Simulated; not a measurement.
This geometry of C₄H₁₀S (15 atoms, charge 0, multiplicity 1) is a first-order saddle point.

Theory: RKS PBE0-D4/STO-3G.

```xyz
15
Properties=species:S:1:pos:R:3
C -0.444 1.586 1.049
C 0.516 0.578 0.384
C -0.203 -0.643 -0.268
C 0.848 -1.671 -0.794
S -1.312 -0.186 -1.646
H 0.124 2.380 1.548
H -1.100 2.054 0.304
H -1.072 1.089 1.799
H 1.212 0.193 1.146
H 1.119 1.092 -0.380
H -0.804 -1.129 0.520
H 0.720 -1.861 -1.867
H 1.868 -1.299 -0.639
H 0.753 -2.629 -0.270
H -2.246 0.395 -0.855
```

Task: Which two structures does it join? (They come from a converged band through this point; their orientation in space is the band's.)

Result: No bond is made or broken. The dihedral S5–C3–C4–H12 goes from -58 to 62°. The two ends are copies of one structure, up to a mirror image or an exchange of like atoms.

Initial state:

```xyz
15
Properties=species:S:1:pos:R:3
C -0.451 1.557 1.083
C 0.513 0.542 0.434
C -0.208 -0.627 -0.302
C 0.834 -1.656 -0.803
S -1.209 -0.090 -1.733
H 0.112 2.318 1.637
H -1.054 2.067 0.321
H -1.130 1.054 1.784
H 1.157 0.109 1.216
H 1.171 1.064 -0.278
H -0.865 -1.133 0.428
H 0.339 -2.509 -1.284
H 1.514 -1.195 -1.531
H 1.434 -2.031 0.037
H -2.179 0.480 -0.979
```

Final state:

```xyz
15
Properties=species:S:1:pos:R:3
C -0.426 1.606 1.019
C 0.524 0.590 0.352
C -0.202 -0.655 -0.240
C 0.842 -1.661 -0.785
S -1.369 -0.253 -1.588
H 0.147 2.428 1.466
H -1.120 2.034 0.285
H -1.014 1.127 1.813
H 1.253 0.237 1.099
H 1.092 1.090 -0.447
H -0.756 -1.146 0.579
H 1.416 -1.215 -1.607
H 1.544 -1.947 0.008
H 0.351 -2.568 -1.159
H -2.303 0.283 -0.767
```

Task: How far does it lie above each of them?

Result: 13.0 kJ/mol above the first and 13.0 kJ/mol above the second. This is the barrier of this one path; another mechanism may lie lower. Limits of this set-up: minimal basis.

Run time: 4.1 min on 1 thread of Intel(R) Xeon(R) Platinum 8488C (Sapphire Rapids) (shared host), peak memory 0.14 GiB.
